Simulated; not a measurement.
## Cost against result

The pair of H2S (SMILES S, atoms 1–3) and CS2 (SMILES S=C=S, atoms 4–6), both closed shells, in one local arrangement (a lower one may exist), relaxed at PBE0-D4/def2-TZVP:

S1  (-0.448, -0.147, -2.212)
H2  (0.217, 0.896, -1.694)
H3  (-0.045, -0.960, -1.224)
S4  (-0.777, 1.350, 1.760)
C5  (0.092, 0.072, 1.713)
S6  (0.961, -1.210, 1.657)
(Å)

Interaction energies are counterpoise-corrected; the time is that of the whole pair.

Program: an electronic-structure code. Basis: as named in each row. Cores are frozen in the correlated methods. B3LYP uses VWN-RPA correlation. Extrapolation: Hartree–Fock as exp(−7.88 √X), correlation as X^−2.97.

Times are rough, for one single point on 4 threads of a shared host (Intel Xeon).

The estimate by CCSD(T) at an estimated basis limit (MP2 extrapolated from triple and quadruple zeta, plus CCSD(T) − MP2 in triple zeta) is -0.061 eV.

| method | basis | time (s) | interaction energy (eV) | method less estimate |
| --- | --- | --- | --- | --- |
| HF | STO-3G | under 1 | 0.037 | 0.098 |
| PBE-D4 | STO-3G | under 1 | -0.050 | 0.012 |
| SPW92 | def2-SVP | under 1 | -0.069 | -0.008 |
| PBE-D4 | def2-SVP | under 1 | -0.063 | -0.002 |
| B3LYP-D4 | 6-31G | under 1 | -0.048 | 0.014 |
| PBE0-D4 | def2-SVP | under 1 | -0.060 | 0.002 |
| CCSD(T) | def2-SVP | 1 | -0.002 | 0.060 |
| revPBE-D4 | def2-TZVPPD | 2 | -0.062 | -0.001 |
| PBE-D4 | def2-TZVPPD | 2 | -0.070 | -0.009 |
| wB97M-V | def2-SVP | 2 | -0.044 | 0.017 |
| BLYP-D4 | def2-TZVPPD | 2 | -0.060 | 0.001 |
| PBE0-D4 | def2-TZVPPD | 2 | -0.064 | -0.003 |
| B3LYP-D4 | def2-TZVPPD | 2 | -0.063 | -0.001 |
| HSE06-D4 | def2-TZVPPD | 2 | -0.064 | -0.003 |
| r2SCAN-D4 | def2-TZVPPD | 3 | -0.053 | 0.008 |
| B2PLYP | def2-TZVPPD | 4 | -0.012 | 0.049 |
| B97M-V | def2-TZVPPD | 5 | -0.051 | 0.010 |
| wB97X-V | def2-TZVPPD | 6 | -0.052 | 0.009 |
| wB97M-V | def2-TZVPPD | 6 | -0.051 | 0.010 |
| MP2 | def2-QZVPPD | 11 | -0.076 | -0.014 |
| CCSD(T) | def2-TZVPPD | 31 | -0.046 | 0.015 |

T1 diagnostic: at most 0.021.
